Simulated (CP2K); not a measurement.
# C4H10O (2-methyl-1-propanol) at 5 levels

We compute a comparison of 5 runs (HF/STO-3G, DFTB2, GFN2-xTB, PM3, PM6) of C4H10O (2-methyl-1-propanol). 

Program for the calculation: CP2K 2026.2.

4 further runs of the same task are left out: 3 that didn't finish, 1 set aside as unsound or not needed.

**1. The molecule**

C4H10O: 15 atoms, total charge 0, spin state singlet. SMILES: `CC(C)CO`. The C2–H9 distance was set to 2.413 Å, away from the relaxed value. At this shape a bond of the SMILES string is far longer than usual.

Bond lengths: C1–C2 1.521 Å, C2–C3 1.521 Å, C2–C4 1.522 Å, C4–O5 1.411 Å, C1–H6 1.093 Å, C1–H7 1.093 Å, C1–H8 1.096 Å, C3–H10 1.093 Å, C3–H11 1.095 Å, C3–H12 1.092 Å, C4–H13 1.093 Å, C4–H14 1.102 Å, O5–H15 0.960 Å. Some angles: C1–C2–C3 111.1°, C1–C2–C4 111.5°, C3–C2–C4 109.7°, C2–C4–O5 114.1°, C2–C1–H6 112.0°, C2–C1–H7 111.1°, C2–C1–H8 110.8°, C2–C3–H10 111.5°, C2–C3–H11 110.9°, C2–C3–H12 111.2°.

**2. The energy at HF/STO-3G (run 1)**

molecule.xyz

```xyz
15

C     -1.661455    -0.981358     0.505148
C     -0.422355    -0.764858    -0.350152
C      0.361745    -2.057258    -0.517252
C     -0.779355    -0.200958    -1.718452
O     -1.414655     1.058042    -1.674352
H     -2.199155    -0.047358     0.689848
H     -1.398255    -1.395258     1.481448
H     -2.349455    -1.684658     0.023148
H      0.983900     0.863600     0.742600
H      1.264445    -1.903758    -1.114352
H     -0.243655    -2.819858    -1.017752
H      0.665945    -2.461858     0.450748
H      0.132745    -0.051858    -2.302352
H     -1.396255    -0.934158    -2.262152
H     -2.282955     0.945842    -1.280852
```

molecule.inp

```
&FORCE_EVAL
 METHOD Quickstep
 &DFT
  BASIS_SET_FILE_NAME ./sto_3g.basis
  POTENTIAL_FILE_NAME POTENTIAL
  &QS
   METHOD GAPW
   EPS_DEFAULT 1.0E-10
  &END QS
  &MGRID
   CUTOFF 280
   REL_CUTOFF 50
   NGRIDS 4
  &END MGRID
  &POISSON
   PERIODIC NONE
   POISSON_SOLVER MULTIPOLE
  &END POISSON
  &SCF
   SCF_GUESS ATOMIC
   EPS_SCF 1.0E-07
   MAX_SCF 100
   ADDED_MOS 5
   &DIAGONALIZATION
    ALGORITHM STANDARD
   &END DIAGONALIZATION
   &MIXING
    METHOD DIRECT_P_MIXING
    ALPHA 0.4
   &END MIXING
  &END SCF
  &XC
   &XC_FUNCTIONAL NONE
   &END XC_FUNCTIONAL
   &HF
    FRACTION 1
    &SCREENING
     EPS_SCHWARZ 1.0E-10
    &END SCREENING
    &MEMORY
     MAX_MEMORY 1050
    &END MEMORY
   &END HF
  &END XC
  &PRINT
   &MOMENTS
    PERIODIC F
    REFERENCE COM
    MAX_MOMENT 1
   &END MOMENTS
   &MO ON
    ENERGIES T
    OCCUPATION_NUMBERS T
    NDIGITS 6
    &EACH
     QS_SCF 0
    &END EACH
    ADD_LAST NUMERIC
   &END MO
   &LOWDIN ON
   &END LOWDIN
   &HIRSHFELD OFF
   &END HIRSHFELD
   &MO_MOLDEN ON
    NDIGITS 8
   &END MO_MOLDEN
  &END PRINT
 &END DFT
 &SUBSYS
  &CELL
   ABC 10.6 10.9 10.8
   PERIODIC NONE
  &END CELL
  &TOPOLOGY
   COORD_FILE_NAME molecule.xyz
   COORD_FILE_FORMAT XYZ
   &CENTER_COORDINATES
   &END CENTER_COORDINATES
  &END TOPOLOGY
  &KIND C
   BASIS_SET STO-3G
   POTENTIAL ALL
   LEBEDEV_GRID 194
   RADIAL_GRID 100
  &END KIND
  &KIND O
   BASIS_SET STO-3G
   POTENTIAL ALL
   LEBEDEV_GRID 194
   RADIAL_GRID 100
  &END KIND
  &KIND H
   BASIS_SET STO-3G
   POTENTIAL ALL
   LEBEDEV_GRID 194
   RADIAL_GRID 100
  &END KIND
 &END SUBSYS
&END FORCE_EVAL

&GLOBAL
 PROJECT_NAME molecule
 RUN_TYPE ENERGY
 PRINT_LEVEL MEDIUM
&END GLOBAL
```

The run is started by

```console
$ OMP_NUM_THREADS=1 cp2k.psmp -i molecule.inp > molecule.out 2>&1
```

What it wrote:

```text
CP2K| version string:                                       CP2K version 2026.2
[...]
 GLOBAL| Method name                                                        CP2K
[...]
 GLOBAL| Run type                                                         ENERGY
[...]
 DFT| Spin restricted Kohn-Sham (RKS) calculation                            RKS
 DFT| Multiplicity                                                             1
[...]
 DFT| Charge                                                                   0
[...]
 QS| Method:                                                                GAPW
[...]
 QS| Density cutoff [a.u.]:                                                140.0
[...]
 QS| Relative density cutoff [a.u.]:                                        25.0
[...]
                             - Atoms:                                         15
[...]
                             - Spherical basis functions:                     35
[...]
 Number of electrons:                                                         42
[...]
     1 P_Mix/Diag. 0.40E+00    1.7     1.16231886      -227.9054778568 -2.28E+02
[...]
    18 DIIS/Diag.  0.76E-07    0.7     0.00000006      -228.9768937600 -3.13E-13
  *** SCF run converged in    18 steps ***
[...]
  Overlap energy of the core charge distribution:               0.00000652052977
  Self energy of the core charge distribution:               -203.46584629276731
  Core Hamiltonian energy:                                    -27.91542722066199
  Hartree energy:                                              74.64333200190899
  Exchange-correlation energy:                                  0.00000000000000
  Hartree-Fock Exchange energy:                               -32.54329994421308
[...]
                     Mulliken Population Analysis
 #  Atom  Element  Kind  Atomic population                           Net charge
       1     C        1          6.190955                             -0.190955
       2     C        1          5.926174                              0.073826
       3     C        1          6.187147                             -0.187147
       4     C        1          5.997524                              0.002476
       5     O        2          8.305947                             -0.305947
       6     H        3          0.937461                              0.062539
       7     H        3          0.931073                              0.068927
       8     H        3          0.936323                              0.063677
       9     H        3          1.097849                             -0.097849
      10     H        3          0.933362                              0.066638
      11     H        3          0.935368                              0.064632
      12     H        3          0.933394                              0.066606
[...]
  Dipole moment [Debye]
    X= -0.1415365E+01 Y= -0.2238567E+01 Z= -0.5645564E-01  Total=      2.6490806
 ENERGY| Total FORCE_EVAL ( QS ) energy [hartree]           -228.976893760005765
[...]
```

Run time: 16 s. Hardware: 1 thread of Intel Xeon at 2.70GHz, shared host; peak memory 0.7 GiB.

**3. The energy at DFTB2 (run 2)**

molecule.inp

```
&GLOBAL
  PROJECT_NAME molecule
  RUN_TYPE ENERGY
  PRINT_LEVEL MEDIUM
&END GLOBAL
&FORCE_EVAL
  METHOD QUICKSTEP
  &DFT
    &QS
      METHOD DFTB
      EPS_DEFAULT 1.0E-10
      &DFTB
        SELF_CONSISTENT T
        &PARAMETER
          PARAM_FILE_PATH DFTB/scc
          PARAM_FILE_NAME scc_parameter
          UFF_FORCE_FIELD uff_table
        &END PARAMETER
      &END DFTB
    &END QS
    &POISSON
      PERIODIC NONE
      POISSON_SOLVER ANALYTIC
    &END POISSON
    # self-consistent field
    &SCF
      SCF_GUESS ATOMIC
      EPS_SCF 1.0E-06
      MAX_SCF 40
      &OT
        MINIMIZER CG
        PRECONDITIONER FULL_SINGLE_INVERSE
      &END OT
      &OUTER_SCF
        EPS_SCF 1.0E-06
        MAX_SCF 10
      &END OUTER_SCF
    &END SCF
    # extra output
    &PRINT
      &MOMENTS
        PERIODIC F
        REFERENCE COM
        MAX_MOMENT 1
      &END MOMENTS
      &MO_CUBES
        NLUMO 3
        NHOMO -1
        WRITE_CUBE F
      &END MO_CUBES
      &HIRSHFELD OFF
      &END HIRSHFELD
    &END PRINT
  &END DFT
  # structure
  &SUBSYS
    # box in angstrom
    &CELL
      ABC 13.6 13.9 13.8
      PERIODIC NONE
    &END CELL
    &COORD
      SCALED T
      C    0.41772426   0.49277338   0.56634783
      C    0.50883456   0.50834892   0.50436957
      C    0.56648897   0.41537050   0.49226087
      C    0.48258456   0.54891727   0.40521739
      O    0.43587132   0.63949281   0.40841304
      H    0.37818750   0.55996763   0.57973188
      H    0.43707721   0.46299640   0.63709420
      H    0.36713603   0.44217626   0.53142029
      H    0.61223566   0.62550417   0.58355449
      H    0.63286397   0.42641367   0.44899275
      H    0.52197426   0.36050719   0.45599275
      H    0.58885662   0.38626259   0.56240580
      H    0.54965074   0.55964388   0.36290580
      H    0.43722426   0.49616906   0.36581884
      H    0.37202574   0.63142086   0.43692754
    &END COORD
  &END SUBSYS
&END FORCE_EVAL
```

The run is started by

```console
$ OMP_NUM_THREADS=1 cp2k.psmp -i molecule.inp > molecule.out 2>&1
```

What it wrote:

```text
CP2K| version string:                                       CP2K version 2026.2
[...]
 GLOBAL| Method name                                                        CP2K
[...]
 GLOBAL| Run type                                                         ENERGY
[...]
                             - Atoms:                                         15
[...]
                             - Spherical basis functions:                     30
[...]
 Number of electrons:                                                         32
[...]
     1 OT CG       0.80E-01    0.0     0.21096510       -10.1813287544 -1.02E+01
[...]
    37 OT CG       0.11E+00    0.0     0.00000074       -13.7922930987 -3.92E-11
  *** SCF run converged in    37 steps ***
[...]
 TB_DIPOLE| Moment [Debye]         -1.90256961      -2.56259654      -0.59719403
 TB_DIPOLE| Derivative [a.u.]       0.00000000       0.00000000       0.00000000
 *** WARNING in qs_scf_post_tb.F:608 :: Printing of MO cube files not ***
 *** implemented for TB methods.                                      ***
 ENERGY| Total FORCE_EVAL ( QS ) energy [hartree]            -13.792293098678590
[...]
```

It took 1.7 s on 1 thread of Intel Xeon at 2.70GHz, shared host; peak memory 0.25 GiB.

**4. A single-point energy at GFN2-xTB (run 3)**

molecule.xyz is that of step 2.

job.inp

```
&GLOBAL
  PROJECT_NAME job
  RUN_TYPE ENERGY
  PRINT_LEVEL MEDIUM
&END
&FORCE_EVAL
  METHOD QS
  &DFT
    &QS
      METHOD XTB
      EPS_DEFAULT 1.0E-10
      &XTB
        GFN_TYPE TBLITE
        &TBLITE
          METHOD GFN2
        &END
        CHECK_ATOMIC_CHARGES F
      &END
    &END
    &POISSON
      PERIODIC NONE
      POISSON_SOLVER ANALYTIC
    &END
    &SCF
      SCF_GUESS ATOMIC
      EPS_SCF 1.0E-07
      MAX_SCF 150
      ADDED_MOS 2
      &DIAGONALIZATION
        ALGORITHM STANDARD
      &END
      &MIXING
        METHOD DIRECT_P_MIXING
        ALPHA 0.4
      &END
      &SMEAR ON
        METHOD FERMI_DIRAC
        ELECTRONIC_TEMPERATURE [K] 300
      &END
    &END
    &PRINT
      &MOMENTS
        PERIODIC F
        REFERENCE COM
        MAX_MOMENT 1
      &END
      &MO ON
        ENERGIES T
        OCCUPATION_NUMBERS T
        NDIGITS 6
        &EACH
          QS_SCF 0
        &END
        ADD_LAST NUMERIC
      &END
      &HIRSHFELD OFF
      &END
    &END
  &END
  ! structure
  &SUBSYS
    ! vacuum box
    &CELL
      ABC 13.6 13.9 13.8
      PERIODIC NONE
    &END
    &TOPOLOGY
      COORD_FILE_NAME molecule.xyz
      COORD_FILE_FORMAT XYZ
      &CENTER_COORDINATES
      &END
    &END
  &END
&END
```

The run is started by

```console
$ OMP_NUM_THREADS=1 cp2k.psmp job.inp > job.out
```

What it wrote:

```text
CP2K| version string:                                       CP2K version 2026.2
[...]
 GLOBAL| Method name                                                        CP2K
[...]
 GLOBAL| Run type                                                         ENERGY
[...]
                             - Atoms:                                         15
[...]
                             - Spherical basis functions:                     30
[...]
 Number of electrons:                                                         32
[...]
  *** SCF run converged in    19 steps ***
[...]
  Fermi energy:                                                -0.33623796354030
[...]
 TB_DIPOLE| Moment [Debye]         -1.91305755      -2.87208908      -0.43628536
 TB_DIPOLE| Derivative [a.u.]       0.00000000       0.00000000       0.00000000
[...]
 ENERGY| Total FORCE_EVAL ( QS ) energy [hartree]            -17.571752657274040
[...]
```

Run time: 1.3 s. Hardware: 1 thread of Intel Xeon at 2.70GHz, shared host; peak memory 0.25 GiB.

Run 4 isn't shown in full; the table further down has it.

**5. The energy at PM6 (run 5)**

molecule.xyz is that of step 4.

job.inp

```
&GLOBAL
   PROJECT_NAME job
   RUN_TYPE ENERGY
   PRINT_LEVEL MEDIUM
&END

&FORCE_EVAL
   METHOD Quickstep
   &DFT
      &QS
         METHOD PM6
         EPS_DEFAULT 1.0E-10
         &SE
            &COULOMB
               CUTOFF [angstrom] 50
               RC_RANGE [angstrom] 0
            &END
            &EXCHANGE
               CUTOFF [angstrom] 50
               RC_RANGE [angstrom] 0
            &END
         &END
      &END
      ! isolated system
      &POISSON
         PERIODIC NONE
         POISSON_SOLVER ANALYTIC
      &END
      ! SCF settings
      &SCF
         SCF_GUESS ATOMIC
         EPS_SCF 1.0E-07
         MAX_SCF 80
         ADDED_MOS 2
         &DIAGONALIZATION
            ALGORITHM STANDARD
         &END
         &MIXING
            METHOD DIRECT_P_MIXING
            ALPHA 0.4
         &END
      &END
      ! extra output
      &PRINT
         &MOMENTS
            PERIODIC F
            REFERENCE COM
            MAX_MOMENT 1
         &END
         &MO ON
            ENERGIES T
            OCCUPATION_NUMBERS T
            NDIGITS 6
            &EACH
               QS_SCF 0
            &END
            ADD_LAST NUMERIC
         &END
         &HIRSHFELD OFF
         &END
      &END
   &END
   ! structure
   &SUBSYS
      ! box in angstrom
      &CELL
         ABC 11.6 11.9 11.8
         PERIODIC NONE
      &END
      &TOPOLOGY
         COORD_FILE_NAME molecule.xyz
         COORD_FILE_FORMAT XYZ
         &CENTER_COORDINATES
         &END
      &END
   &END
&END
```

The run is started by

```console
$ OMP_NUM_THREADS=1 cp2k.psmp job.inp > job.out
```

What it wrote:

```text
CP2K| version string:                                       CP2K version 2026.2
[...]
 GLOBAL| Method name                                                        CP2K
[...]
 GLOBAL| Run type                                                         ENERGY
[...]
                             - Atoms:                                         15
[...]
                             - Spherical basis functions:                     30
[...]
 Number of electrons:                                                         32
[...]
     1 P_Mix/Diag. 0.40E+00    0.0     0.75402831       -24.7168183312 -2.47E+01
[...]
    22 DIIS/Diag.  0.43E-07    0.0     0.00000008       -33.5254143994  0.00E+00
  *** SCF run converged in    22 steps ***
  Core-core repulsion energy [eV]:                           2645.37656061394773
  Core Hamiltonian energy [eV]:                             -1481.26482104883235
  Two-electron integral energy [eV]:                        -4152.76931947245703
  Electronic energy [eV]:                                   -3557.64948078506086
  Total energy [eV]:                                         -912.27292017111301
  Atomic reference energy [eV]:                               915.22136902584293
  Heat of formation [kcal/mol]:                                67.99285123146795
[...]
 SE_DIPOLE| Moment [Debye]          0.17496345       1.80321950      -0.95016893
 SE_DIPOLE| Derivative [a.u.]       0.00000000       0.00000000       0.00000000
 ENERGY| Total FORCE_EVAL ( QS ) energy [hartree]            -33.525414399360308
[...]
```

It took 1.4 s on 1 thread of Intel Xeon at 2.70GHz, shared host; peak memory 0.25 GiB.

**6. Overview of the runs**

| run | level | scheme | SCF convergence threshold | energy (Eh) | dipole moment (D) | HOMO energy (eV) | LUMO energy (eV) | wall time |
| --- | --- | --- | --- | --- | --- | --- | --- | --- |
| 1 | HF/STO-3G | GAPW | 1e-07 | -228.976894 | 2.65 | -5.50 | 3.57 | 16 s |
| 2 | DFTB2 | – | 1e-06 | -13.792293 | 3.25 | – | – | 1.7 s |
| 3 | GFN2-xTB | – | 1e-07 | -17.571753 | 3.48 | -9.84 | -8.46 | 1.3 s |
| 4 | PM3 | – | 1e-06 | -33.704652 | 2.30 | – | – | 1.7 s |
| 5 | PM6 | – | 1e-07 | -33.525414 | 2.05 | -7.55 | -0.51 | 1.4 s |

**7. Summary of results**

| quantity | value |
| --- | --- |
| run 5: total energy | -33.52541 Eh |
| run 5: dipole moment | 2.05 D |
| run 5: HOMO energy | -7.55 eV |
| run 5: LUMO energy | -0.51 eV |
| run 5: HOMO–LUMO gap | 7.04 eV |
| run 5: heat of formation | 68.0 kcal/mol |

What this shows: The dipole moment (its size) runs from 2.05 D (PM6) to 3.48 D (GFN2-xTB). Some of these are taken from atomic charges alone. Over runs 1, 3, 5 the HOMO–LUMO gap runs from 1.38 eV (GFN2-xTB) to 9.08 eV (HF/STO-3G). The two ends differ in method and basis and Hamiltonian. In run 1 the basis is minimal, so the values are rough. In runs 1, 2, 3, 4, 5 a closed-shell determinant meets a far-stretched bond, which it describes badly. Force-field and semi-empirical energies have zeros of their own, so their totals don't compare. All runs together took 22 s, the longest 16 s.
